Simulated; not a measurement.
Someone meant to run MP2/STO-3G on CH$_{6}$Si, triplet, at the geometry of the source list (a higher spin typed on purpose: for a closed-shell molecule this is an excited state).

The program was given this input:
Input:
```yaml
crystal:
  periodic: [false, false, false]
  atoms:
    - {symbol: Si, position_ang: [-1.71209187, 0.19558665, -0.03836144]}
    - {symbol: C, position_ang: [1.84493962, -0.21070446, 0.04138500]}
    - {symbol: H, position_ang: [-2.79584980, -1.50894631, -1.93035524]}
    - {symbol: H, position_ang: [-2.32984334, 2.81191247, -0.69617510]}
    - {symbol: H, position_ang: [-2.76750391, -0.40118886, 2.44946300]}
    - {symbol: H, position_ang: [2.36593711, -2.13728025, 0.52534386]}
    - {symbol: H, position_ang: [2.70759959, 1.03160149, 1.43052268]}
    - {symbol: H, position_ang: [2.68681260, 0.21901926, -1.78163379]}
basis:
  gaussian:
    orbitals: STO-3G
magnetization: {spin_polarized: true, initial_magnetization: 2}
correlation: {method: mp2}
```

Output, abridged:

```
Functional definition: HF
225 factors; integrals over basis functions are off by at most 3.5e-5 eV
mean field evaluation 1: about -8830.5219 eV, gradient 2.6e1 eV
mean field evaluation 2: about -8830.5553 eV, gradient 2.6e1 eV
mean field evaluation 4: about -8846.3813 eV, gradient 1.3e1 eV
mean field evaluation 8: about -8852.8760 eV, gradient 1.0e1 eV
mean field evaluation 16: about -8857.2548 eV, gradient 3.2e-4 eV
mean field evaluation 32: about -8853.1089 eV, gradient 3.2e0 eV
mean field evaluation 64: about -8855.2519 eV, gradient 6.6e0 eV
mean field evaluation 96: about -8856.6960 eV, gradient 1.1e0 eV
mean field evaluation 128: about -8847.5566 eV, gradient 5.4e0 eV
mean field evaluation 160: about -8852.4619 eV, gradient 5.1e0 eV
mean field -8857.25483302 eV, -325.4981114504 hartree, gradient 3.7e-6 eV, S^2 5.488737; 11 other end points of the search recorded, 0 dependent functions left out
6 core orbitals not correlated
reference -8857.25483302 eV, -325.4981114504 hartree; 8, 6 occupied and 6, 8 virtual orbitals, 225 factors
second order -0.58028930 eV of doubles, -0.00000000 eV of singles
Total energy: -8857.83512231 eV, -325.5194366887 hartree
```

**Question.** Diagnose this run.

**Answer.** Coordinates in bohr were typed under position_ang. The run ends without an error, but with the wrong result: -325.51944 Eh against -326.13792 Eh for the correct input (388.1 kcal/mol). Signs: <S^2> 5.49 in place of 2.01. Mend: convert them to ångström.
Input:
```diff
   atoms:
-    - {symbol: Si, position_ang: [-1.71209187, 0.19558665, -0.03836144]}
-    - {symbol: C, position_ang: [1.84493962, -0.21070446, 0.04138500]}
-    - {symbol: H, position_ang: [-2.79584980, -1.50894631, -1.93035524]}
-    - {symbol: H, position_ang: [-2.32984334, 2.81191247, -0.69617510]}
-    - {symbol: H, position_ang: [-2.76750391, -0.40118886, 2.44946300]}
-    - {symbol: H, position_ang: [2.36593711, -2.13728025, 0.52534386]}
-    - {symbol: H, position_ang: [2.70759959, 1.03160149, 1.43052268]}
-    - {symbol: H, position_ang: [2.68681260, 0.21901926, -1.78163379]}
+    - {symbol: Si, position_ang: [-0.90600000, 0.10350000, -0.02030000]}
+    - {symbol: C, position_ang: [0.97630000, -0.11150000, 0.02190000]}
+    - {symbol: H, position_ang: [-1.47950000, -0.79850000, -1.02150000]}
+    - {symbol: H, position_ang: [-1.23290000, 1.48800000, -0.36840000]}
+    - {symbol: H, position_ang: [-1.46450000, -0.21230000, 1.29620000]}
+    - {symbol: H, position_ang: [1.25200000, -1.13100000, 0.27800000]}
+    - {symbol: H, position_ang: [1.43280000, 0.54590000, 0.75700000]}
+    - {symbol: H, position_ang: [1.42180000, 0.11590000, -0.94280000]}
 basis:
```
